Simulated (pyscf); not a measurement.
Elimination: HO–Ta(F)(F)(F)–F → O=Ta(F)(F)–F + hydrogen fluoride (HF)

Gas phase, singlet surface, charge 0. Bonds broken: O1–H7, Ta2–F3. Bonds formed: F3–H7. Single points on ωB97X-D3(BJ)/def2-SVP structures (PySCF, gas phase).

Transition state (Å):

```xyz
7

O     -0.9095    -0.0814     1.3687
Ta     0.0370    -0.0291    -0.1442
F     -1.8474    -1.0717    -0.4308
F     -0.6098     1.1634    -1.4300
F      0.8314    -1.6515    -0.6238
F      1.5676     0.9004     0.3640
H     -1.7535    -0.7142     0.6557
```

One imaginary mode, 1099i cm⁻¹; descent along it reached the two sides named, in the forms told below.

| bond | change | reactant side (Å) | saddle | product side |
|---|---|---|---|---|
| O1–H7 | breaks | 0.963 | 1.273 | 2.124 |
| Ta2–F3 | breaks | 1.893 | 2.173 | 2.381 |
| F3–H7 | forms | 3.0 | 1.148 | 0.940 |

Electronic energies relative to a separately optimised minimum of the reactant (eV). The reactant form at the end of the descent lies slightly lower at ωB97X-D3(BJ)/def2-TZVP, so counted from that form the barrier and reaction energy at this level are slightly higher; the thermal values below use the same separately optimised minimum:

| level | barrier | reaction energy | reverse barrier |
|---|---|---|---|
| ωB97X-D3(BJ)/def2-TZVP | 1.35 | +1.58 | -0.23 |
| PBE/def2-TZVP | 1.13 | +1.39 | -0.26 |
| r²SCAN/def2-TZVP | 1.27 | +1.62 | -0.36 |
| B3LYP-D3(BJ)/def2-TZVP | 1.33 | +1.51 | -0.18 |
| PBE0-D3(BJ)/def2-TZVP | 1.28 | +1.51 | -0.23 |
| M06-2X/def2-TZVP | 1.30 | +1.56 | -0.25 |
| ωB97M-D3(BJ)/def2-TZVP | 1.34 | +1.52 | -0.18 |

With ωB97M-D3(BJ)/def2-TZVP energies and thermal terms (ideal gas, 1 atm, RRHO with modes under 100 cm⁻¹ raised to 100, one conformer, R ln 2 for rigid chiral ones), in eV:

```json
[
 {"T (K)": "298", "ΔH‡": "1.22", "ΔG‡": "1.23", "ΔH": "+1.47", "ΔG": "+1.04"},
 {"T (K)": "600", "ΔH‡": "1.19", "ΔG‡": "1.25", "ΔH": "+1.44", "ΔG": "+0.62"},
 {"T (K)": "900", "ΔH‡": "1.16", "ΔG‡": "1.29", "ΔH": "+1.41", "ΔG": "+0.21"},
 {"T (K)": "1200", "ΔH‡": "1.14", "ΔG‡": "1.34", "ΔH": "+1.37", "ΔG": "-0.18"}
]
```

On the product side the descent ends in an adduct with a F–Ta contact, 0.47 eV under the separated species and 0.24 eV under the saddle at ωB97X-D3(BJ)/def2-TZVP. At ωB97X-D3(BJ), PBE, r²SCAN, B3LYP-D3(BJ), PBE0-D3(BJ), M06-2X, ωB97M-D3(BJ) the saddle lies under the separated products, which points to a path from their complex (located at ωB97X-D3(BJ) alone), and parting the products costs more than the saddle. What is counted as broken (F–Ta) persists as a longer contact in the product adduct; parting that adduct is a step of its own. At the saddle there is also a short H–Ta contact that neither side keeps. This is the saddle that the search found; another between the same sides may lie lower. Elements past Kr carry the def2 core potentials, without spin-orbit coupling.
